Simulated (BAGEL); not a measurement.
# AlHF (SMILES [F][AlH]) at ROHF/cc-pVTZ (density fitting with qzvpp-jkfit)

Aim: the energy change on altering one bond length of AlHF at ROHF/cc-pVTZ (density fitting with qzvpp-jkfit), from 2 runs. 

The calculation is run with BAGEL 1.2.2.

2 further runs of the same task are left out: 2 set aside as unsound or not needed.

## 1. The molecule

The species is AlHF (3 atoms), meant as a doublet with charge 0. As SMILES, `[F][AlH]`. The coordinates come from a PBE0-D4/def2-TZVP relaxation.

Bond lengths: F1–Al2 1.656 Å, Al2–H3 1.607 Å. Angles: F1–Al2–H3 115.5°.

## 2. A single-point energy at ROHF/cc-pVTZ (density fitting with qzvpp-jkfit)

Input file input.json:

```json
{ "bagel" : [

{
  "title" : "molecule",
  "basis" : "cc-pvtz.json",
  "df_basis" : "qzvpp-jkfit",
  "angstrom" : true,
  "geometry" : [
    { "atom" : "F", "xyz" : [    0.907100,    0.893200,    0.585600 ] },
    { "atom" : "Al", "xyz" : [   -0.432500,    0.318000,   -0.199500 ] },
    { "atom" : "H", "xyz" : [   -0.485400,   -1.276100,   -0.399300 ] }
  ]
},
{
  "title" : "rohf",
  "nopen" : 1
},
{
  "title" : "print",
  "file" : "orbitals.molden",
  "orbitals" : true
}

]}
```

The basis set cc-pVTZ is read from a file made from the Basis Set Exchange's data (not shown).

Started as:

```console
$ BAGEL_NUM_THREADS=1 BAGEL input.json > input.out
```

Output:

```text
* using 1 threads per process

  ===============================================================
  ===============================================================

  *** Geometry ***

  { "atom" : "F", "xyz" : [      1.714171,      1.687903,      1.106624 ] },
  { "atom" : "Al", "xyz" : [     -0.817307,      0.600933,     -0.377000 ] },
  { "atom" : "H", "xyz" : [     -0.917273,     -2.411480,     -0.754568 ] },

  Number of auxiliary basis functions:      223

  Since a DF basis is specified, we compute 2- and 3-index integrals:
    o Being stored without compression. Storage requirement is 0.011 GB

  Number of basis functions:       78
  Number of electrons      :       23

    * METHOD: MOLECULE                             0.04

  *** Open-shell HF ***

  === Nuclear Repulsion ===
    43.3969464936

      * DIIS with orbital gradients will be used.

  === ROHF iteration (cc-pvtz.json) ===
      0       -341.80629771          0.04562340           0.02
      1       -341.90658502          0.03796571           0.02
      2       -341.96753441          0.02397987           0.02
      3       -342.01888125          0.00199292           0.02
      4       -342.02035664          0.00083343           0.02
      5       -342.02075522          0.00017339           0.02
      6       -342.02084600          0.00002372           0.02
      7       -342.02085703          0.00000559           0.02
      8       -342.02085751          0.00000134           0.02
      9       -342.02085766          0.00000050           0.02
     10       -342.02085769          0.00000017           0.02
     11       -342.02085771          0.00000007           0.02
     12       -342.02085771          0.00000003           0.02
     13       -342.02085771          0.00000001           0.02
     14       -342.02085771          0.00000000           0.02
    * SCF iteration converged.

    * S^2 (ROHF) is 0.7500

    * Permanent dipole moment:
           (    0.600013,     0.036955,     0.327945) a.u.

    * METHOD: ROHF                                 0.32

    * METHOD: PRINT                                0.01

  ===============================================================
```

Run time: 0.67 s. Hardware: 1 thread of Intel Xeon 6975P-C (Granite Rapids), shared host; peak memory 0.08 GiB.

## 3. The distorted shape, same level

Input file input.json:

```json
{ "bagel" : [

{
  "title" : "molecule",
  "basis" : "cc-pvtz.json",
  "df_basis" : "qzvpp-jkfit",
  "angstrom" : true,
  "geometry" : [
    { "atom" : "F", "xyz" : [    0.922971,    1.371454,    0.645543 ] },
    { "atom" : "Al", "xyz" : [   -0.416629,    0.796254,   -0.139557 ] },
    { "atom" : "H", "xyz" : [   -0.485400,   -1.276100,   -0.399300 ] }
  ]
},
{
  "title" : "rohf",
  "nopen" : 1
},
{
  "title" : "print",
  "file" : "orbitals.molden",
  "orbitals" : true
}

]}
```

The basis set cc-pVTZ is read from a file made from the Basis Set Exchange's data (not shown).

Started as:

```console
$ BAGEL_NUM_THREADS=1 BAGEL input.json > input.out
```

Output:

```text
* using 1 threads per process

  ===============================================================
  ===============================================================

  *** Geometry ***

  { "atom" : "F", "xyz" : [      1.744162,      2.591672,      1.219899 ] },
  { "atom" : "Al", "xyz" : [     -0.787315,      1.504702,     -0.263725 ] },
  { "atom" : "H", "xyz" : [     -0.917273,     -2.411480,     -0.754568 ] },

  Number of auxiliary basis functions:      223

  Since a DF basis is specified, we compute 2- and 3-index integrals:
    o Being stored without compression. Storage requirement is 0.011 GB

  Number of basis functions:       78
  Number of electrons      :       23

    * METHOD: MOLECULE                             0.04

  *** Open-shell HF ***

  === Nuclear Repulsion ===
    42.1831401667

      * DIIS with orbital gradients will be used.

  === ROHF iteration (cc-pvtz.json) ===
      0       -341.77597821          0.04546475           0.02
      1       -341.86783921          0.03862199           0.02
      2       -341.92762729          0.02464590           0.02
      3       -341.98151163          0.00174369           0.02
      4       -341.98301171          0.00122984           0.02
      5       -341.98433967          0.00093829           0.02
      6       -341.98503278          0.00020279           0.02
      7       -341.98584474          0.00009026           0.02
      8       -341.98574182          0.00003789           0.02
      9       -341.98576422          0.00001279           0.02
     10       -341.98576994          0.00000610           0.02
     11       -341.98576979          0.00000242           0.03
     12       -341.98577013          0.00000061           0.03
     13       -341.98577011          0.00000021           0.03
     14       -341.98577010          0.00000010           0.03
     15       -341.98577009          0.00000004           0.03
     16       -341.98577008          0.00000001           0.03
     17       -341.98577007          0.00000000           0.03
    * SCF iteration converged.

    * S^2 (ROHF) is 0.7500

    * Permanent dipole moment:
           (    0.600207,    -0.428304,     0.278072) a.u.

    * METHOD: ROHF                                 0.45

    * METHOD: PRINT                                0.01

  ===============================================================
```

It took 0.89 s on 1 thread of Intel Xeon 6975P-C (Granite Rapids), shared host; peak memory 0.14 GiB.

## 4. Summary of results

Level: ROHF/cc-pVTZ (density fitting with qzvpp-jkfit).

| quantity | value |
| --- | --- |
| first shape: total energy | -342.02086 Eh |
| first shape: dipole moment | 1.74 D |
| first shape: ⟨S²⟩ | 0.750 |
| distorted shape: total energy | -341.98577 Eh |
| distorted shape: dipole moment | 2.00 D |
| distorted shape: ⟨S²⟩ | 0.750 |
| energy change with the Al2–H3 bond stretched from 1.607 to 2.090 Å | 0.955 eV |

In words: With the Al2–H3 bond stretched from 1.607 to 2.090 Å the energy rises by 0.95 eV (22.0 kcal/mol). The first shape isn't relaxed at this level, so the change isn't measured from a minimum.
